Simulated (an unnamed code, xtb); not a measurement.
Highest harmonic wavenumber: GFN1-xTB against CCSD(T) for 7 species with O–H bonds (cm⁻¹; each level at its own relaxed geometries; xtb for GFN1-xTB; the unnamed code for the rest; where no basis is named, def2-TZVP; correlated levels with the program's default frozen cores; DFT functionals carry a dispersion term only where D3 is named; B3LYP without a tag has the VWN-RPA local term).

```csv
species,quantity,GFN1-xTB,B3LYP/6-31G*,MP2,CCSD(T),GFN1-xTB − CCSD(T)
"Li(OH), singlet",highest mode,3750,3924,4001,3997,-247
"hydronium, singlet",highest mode,3460,3610,3684,3681,-221
"[GeHO]+, singlet",highest mode,3548,3745,3774,3806,-258
"K(OH), singlet",highest mode,3614,3812,3897,3881,-268
"[H3O2]+, singlet",highest mode,3379,3570,3638,3622,-243
"water, singlet",highest mode,3786,3849,3946,3912,-126
"[HOSi]+, singlet",highest mode,3589,3771,3790,3816,-227
```

Over these rows GFN1-xTB lies above CCSD(T) in 0 and below it in 7. Mean signed difference -227.2 cm⁻¹ (median -243.0), mean absolute 227.2 cm⁻¹. Range: -268 (K(OH), singlet) to -126 (water, singlet); nearest: water, singlet.

Modes are matched by rank, not by symmetry. CCSD(T) is a level with limits of its own, so these are differences from it and not errors. Atoms up to krypton are treated without relativity. How the rows were picked: each rests on the lowest structure that CCSD(T) found for a species, here main-group singlets alone with hydrogen on one element at most, and only if it has the bonds drawn (isomer and cluster sets apart). 8 such values of this class stand on points that pass the checks (modes over 15 cm⁻¹, clear bonding, no singlet with degenerate open orbitals and, where defined, T1 under 0.022 for singlets or 0.03 for open shells and <S²> within 0.1 of the pure value); d metals and atoms beyond krypton are not taken. For 7 of them GFN1-xTB reaches like points (same bonds, angles within 12°, torsions within 30°, angle sums at three-coordinate atoms within 8°) that pass too; the other 1 are left out, so the spread may be understated. All of them are shown. Differences are taken before rounding.
